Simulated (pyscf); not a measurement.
Single points on ωB97X-D3(BJ)/def2-SVP structures (PySCF, gas phase).

**Question.** For the elementary gas-phase step HO–Ga(Cl)–Cl + H₂ → Cl–GaH–Cl + H₂O (singlet surface; Ga–O, H–H broken, Ga–H, H–O formed), what barrier and reaction energy does B3LYP-D3(BJ)/def2-TZVP give, measured from the separated reactants?

**Answer.** ΔE‡ = 22.3 kcal/mol, ΔE = +7.8 kcal/mol. ωB97M-D3(BJ)/def2-TZVP gives 22.2 kcal/mol and +6.7 kcal/mol. Zero-point energy shifts the barrier by +2.6 kcal/mol. It is a four-centre exchange, with an imaginary mode of 1328i cm⁻¹. On the product side the descent ends in an adduct with a Ga–O contact, 19.9 kcal/mol under the separated species and 33.6 kcal/mol under the saddle at ωB97X-D3(BJ)/def2-TZVP. What is counted as broken (Ga–O) persists as a longer contact in the product adduct; parting that adduct is a step of its own. At the saddle Ga also has a short contact with the other hydrogen of H₂, the one that goes to oxygen, which neither side keeps. This is the saddle that the search found; another between the same sides may lie lower. Elements up to Kr have no core potential and no relativistic terms here.
